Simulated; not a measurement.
The input, for the program:

```yaml
crystal:
  periodic: [false, false, false]
  atoms:
    - {symbol: Be, position_ang: [0.000000, 0.000000, 0.000000]}
    - {symbol: H, position_ang: [1.425412, 0.014294, 0.000000]}
    - {symbol: H, position_ang: [-0.725085, 1.227292, -0.003200]}
    - {symbol: H, position_ang: [-0.700327, -1.241586, 0.003200]}
basis:
  gaussian: {orbitals: "6-31++G**"}
total_charge: -1
magnetization: {spin_polarized: true, initial_magnetization: 0}
correlation: {method: ccsd, electrons: valence}
scf: {lower_state_search: off}
```

```sh
$ dft run in.yaml --threads 1 --pin off --events-out ev --progress --plain --max-ram 2393MiB
```

Log:

```
these checks for a lower state are left out or cut short: stability, starts, cluster_reference, orbital_swaps, neighbouring_geometries, increment
329 factors; integrals over basis functions are off by at most 1.8e-3 eV
mean field evaluation 1: about -444.0914 eV, gradient 7.0e0 eV
mean field evaluation 2: about -444.0933 eV, gradient 7.0e0 eV
mean field evaluation 4: about -444.7011 eV, gradient 2.2e-1 eV
mean field evaluation 8: about -444.7019 eV, gradient 6.7e-4 eV
mean field -444.70194864 eV, -16.3424951828 hartree, gradient 1.9e-6 eV, S^2 0.000000; 0 other end points of the search recorded, 0 dependent functions left out
reference -444.70194864 eV, -16.3424951828 hartree; 4, 4 occupied and 33, 33 virtual orbitals, 329 factors
second order -2.15993741 eV of doubles, -0.00000000 eV of singles
cycle   1  -2.55231849 eV  change   -3.9e-1 eV  update   4.6e-2
cycle   2  -2.69866516 eV  change   -1.5e-1 eV  update   1.6e-2
cycle   3  -2.70190660 eV  change   -3.2e-3 eV  update   3.5e-3
cycle   4  -2.70185507 eV  change    5.2e-5 eV  update   1.1e-3
cycle   5  -2.70171631 eV  change    1.4e-4 eV  update   3.9e-4
cycle   6  -2.70163321 eV  change    8.3e-5 eV  update   1.2e-4
cycle   7  -2.70163600 eV  change   -2.8e-6 eV  update   3.5e-5
cycle   8  -2.70164598 eV  change   -1.0e-5 eV  update   9.9e-6
Total energy: -447.40359462 eV, -16.4417788412 hartree
Checks for a lower state left out: stability, starts, cluster_reference, orbital_swaps, neighbouring_geometries, increment
```

Ran on 1 thread of Arm Neoverse V1, shared host: 0.39 s wall, 0.09 GiB peak host memory.
